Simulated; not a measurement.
Compare A (`C=CSC=O`) with its isomer B (`C#CS(C)=O`).

Gas-phase electronic energies from the program, PBE0-D4/def2-TZVP geometries. CCSD(T)/CBS is the MP2 limit (def2-TZVPP, def2-QZVPP) plus CCSD(T) − MP2 in def2-TZVPP, frozen cores. DFT in def2-TZVPP. B3LYP here is the variant with VWN-RPA as its local correlation; programs differ in this. One conformer a species, not always the lowest.

A:

```xyz
9

C    -0.1483    0.7790    1.7561
C    -0.2225    0.1701    0.5808
S     1.0519    0.2332   -0.6085
C     0.3440   -0.7460   -1.8915
O    -0.7292   -1.2757   -1.8733
H    -0.9711    0.7052    2.4564
H     0.7142    1.3611    2.0601
H    -1.0802   -0.4151    0.2655
H     1.0412   -0.8117   -2.7456
```

B:

```xyz
9

C    -0.173    1.472   -1.782
C    -0.451    0.706   -0.897
S    -1.056   -0.333    0.347
C     0.537   -0.550    1.162
O    -1.430   -1.631   -0.237
H     0.088    2.140   -2.570
H     1.229   -1.019    0.464
H     0.905    0.419    1.499
H     0.351   -1.205    2.014
```

Q: Which isomer does CCSD(T)/CBS put lower? Give the gap. (Best estimate.)

A: Computed: A, by 50.1 kcal/mol.

Q: Give E(B) − E(A) in kcal/mol with CCSD(T)/def2-SVP, CCSD(T)/def2-TZVPP, ωB97M-V, B2PLYP, LDA (SPW92), PBE-D4, B3LYP. (An estimate is asked.)

A: the program gave: CCSD(T)/def2-SVP 76.7, CCSD(T)/def2-TZVPP 53.3, ωB97M-V 52.9, B2PLYP 52.4, LDA (SPW92) 54.5, PBE-D4 54.4, B3LYP 54.6. None reverses the order clearly.

Q: Does the order hold for the free energy at 298.15 K (harmonic terms from PBE0-D4)? (An estimate is asked.)

A: The calculation gave: Yes: G(B) − G(A) = +49.1 kcal/mol, for one conformer each.

Largest T1 diagnostic: 0.016.

Leaving LDA and LC-ωPBE aside and taking each functional with its dispersion term where it has one, the values, not all of them listed here, spread over 2.7 kcal/mol, from B2PLYP to BHLYP-D4. At CCSD(T), def2-SVP lies +26.6 kcal/mol from the extrapolated value and def2-TZVPP +3.2 kcal/mol.

Wall times of runs on species here (9 atoms): PBE-D4/def2-TZVPP single point (2 runs), 2.9 to 3.8 s each; LC-wPBE/def2-TZVPP single point, 3.8 s; CCSD(T)/def2-SVP single point (2 runs), 4 to 6.5 s each; wB97M-V/def2-TZVPP single point (2 runs), 9.5 to 17 s each; PBE0-D4/def2-TZVP relaxation (2 runs), 36 to 41 s each; PBE0-D4/def2-TZVP vibrational analysis (2 runs), 2.1 to 3.2 min each. They ran on 2 threads of Arm Neoverse V1 (where recorded). Some hosts were shared, and the program was a development build.
